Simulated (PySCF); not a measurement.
A molecule has these computed properties:

```
Item                                                                                                   Result
-------------------------------------------------------------------------------------------------  ----------
mean static polarisability (PBE0/def2-TZVPD, PySCF; gas phase, geometry PBE0-D3(BJ)/def2-TZVP)     20.0 bohr³
orbital gap (PBE/def2-TZVPD, PySCF; gas phase, geometry ωB97X-D3(BJ)/def2-TZVP)                       9.46 eV
highest occupied level (PBE0/def2-TZVPD, PySCF; gas phase, geometry PBE0-D3(BJ)/def2-TZVP)          -17.36 eV
highest occupied level (PBE/def2-TZVPD, PySCF; gas phase, geometry ωB97X-D3(BJ)/def2-TZVP)          -15.80 eV
mean static polarisability (M06-2X/def2-TZVPD, PySCF; gas phase, geometry ωB97X-D3(BJ)/def2-TZVP)  20.1 bohr³
orbital gap (M06-2X/def2-TZVPD, PySCF; gas phase, geometry ωB97X-D3(BJ)/def2-TZVP)                   13.74 eV
mean static polarisability (PBE/def2-TZVPD, PySCF; gas phase, geometry ωB97X-D3(BJ)/def2-TZVP)     20.5 bohr³
orbital gap (PBE0/def2-TZVPD, PySCF; gas phase, geometry PBE0-D3(BJ)/def2-TZVP)                      11.87 eV
highest occupied level (M06-2X/def2-TZVPD, PySCF; gas phase, geometry ωB97X-D3(BJ)/def2-TZVP)       -18.83 eV
```

Question: Which substance is it?
(A) CH4N (SMILES C[NH], multiplicity 2)
(B) C2H6B (SMILES C[B]C, multiplicity 2)
(C) CH6N+ (SMILES C[NH3+])
(D) N2 (SMILES N#N)

Answer: C, CH6N+ (SMILES C[NH3+]). The others differ: N2 (SMILES N#N) has mean static polarisability 11.9 bohr³ (PBE/def2-TZVPD, PySCF; gas phase, geometry PBE0-D3(BJ)/def2-TZVPD) and mean static polarisability 11.6 bohr³ (PBE0/def2-TZVPD, PySCF; gas phase, geometry B3LYP-D3(BJ)/def2-TZVPD); CH4N (SMILES C[NH], multiplicity 2) has mean static polarisability 25.3 bohr³ (PBE/def2-TZVPD, PySCF; gas phase, geometry PBE0-D3(BJ)/def2-TZVP) and mean static polarisability 24.1 bohr³ (PBE0/def2-TZVPD, PySCF; gas phase, geometry B3LYP-D3(BJ)/def2-TZVP); C2H6B (SMILES C[B]C, multiplicity 2) has mean static polarisability 49.8 bohr³ (PBE/def2-TZVPD, PySCF; gas phase, geometry PBE0-D3(BJ)/def2-TZVP) and mean static polarisability 45.3 bohr³ (M06-2X/def2-TZVPD, PySCF; gas phase, geometry PBE0-D3(BJ)/def2-TZVP).
